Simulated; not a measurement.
Geometry (Å), basis def2-TZVPD:
```xyz
5

C     -0.63355     0.08091     0.06592
F      0.75674    -0.09664    -0.07874
H     -0.92199    -0.08338     1.14368
H     -0.91148     1.12916    -0.24341
H     -1.17592    -0.66146    -0.58713
```

Output of a run of the program:

```
WARN dft: RAYON_NUM_THREADS=1 ignored (pool sized by the plan → 1); use --threads N
Functional definition: wB97X
integrals: 0.03 GiB planned
524 factors; their error is unknown
integrals: 0.06 GiB planned
207 factors; integrals over basis functions are off by at most 2.0e-5 eV
mean field: 0.40 GiB planned
mean field evaluation 1: about -3797.7176 eV, gradient 3.3e1 eV
mean field evaluation 2: about -3798.0991 eV, gradient 3.7e1 eV
mean field evaluation 4: about -3801.4012 eV, gradient 1.3e0 eV
mean field evaluation 8: about -3801.4241 eV, gradient 5.3e-2 eV
mean field evaluation 16: about -3801.3996 eV, gradient 5.9e-3 eV
mean field evaluation 32: about -3800.7606 eV, gradient 3.0e0 eV
integrals: 0.09 GiB planned
a density is far from that of the atoms, so the factors are made again for it
749 factors; integrals over basis functions are off by at most 9.6e-4 eV
210 factors; integrals over basis functions are off by at most 2.0e-5 eV
mean field: 0.48 GiB planned
mean field -3801.39964030 eV, -139.6988601000 hartree, gradient 2.0e-5 eV, S^2 0.750999; 0 other end points of the search recorded, 0 dependent functions left out
reference -3801.39964343 eV, -139.6988602148 hartree; 10, 9 occupied and 94, 95 virtual orbitals, 749 factors
Total energy: -3801.39964343 eV, -139.6988602148 hartree
```

Write an input that produces this run.

This is not unique; one that fits is 
Input:
```yaml
crystal:
  periodic: [false, false, false]
  atoms:
    - {symbol: C, position_ang: [-0.63354552, 0.08090805, 0.06592447]}
    - {symbol: F, position_ang: [0.75674088, -0.09664093, -0.07874374]}
    - {symbol: H, position_ang: [-0.92199398, -0.08337970, 1.14368245]}
    - {symbol: H, position_ang: [-0.91148040, 1.12915546, -0.24340512]}
    - {symbol: H, position_ang: [-1.17592039, -0.66145570, -0.58713050]}
basis:
  gaussian:
    orbitals: def2-TZVPD
hamiltonian:
  xc: {name: wB97X}
total_charge: -1
magnetization: {spin_polarized: true, initial_magnetization: 1}
```
